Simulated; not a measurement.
The input, for the program:

```yaml
crystal:
  periodic: [false, false, false]
  atoms:
    - {symbol: F, position_ang: [0.000012, -0.353366, 1.600203]}
    - {symbol: B, position_ang: [-0.000026, -0.288012, 0.301824]}
    - {symbol: Ge, position_ang: [0.000005, -0.316084, -1.631542]}
    - {symbol: H, position_ang: [0.000009, 0.957462, -0.270485]}
basis:
  gaussian: {orbitals: STO-3G}
total_charge: 1
correlation: {method: sc_nevpt2, electrons: valence, active_space: {window: {electrons: 2, orbitals: 2}, states: [{multiplicity: 1, weights: [1, 1]}], root: 2}}
```

```sh
$ dft run in.yaml --threads 1 --pin off --events-out ev --progress --plain --max-ram 2393MiB
```

One thing in this input was set wrong on purpose, beside settings that are merely unusual. What is the gravest fault, and what does the program do?

Root beyond the states. How the run ends: refused.
```
Error: the active space averages no state 2, counted from zero
```

A run of the calculation behind this (4 atoms in its input) lasted 0.03 s of wall time on one thread of Intel Xeon. The host was shared, and the program was a development build.
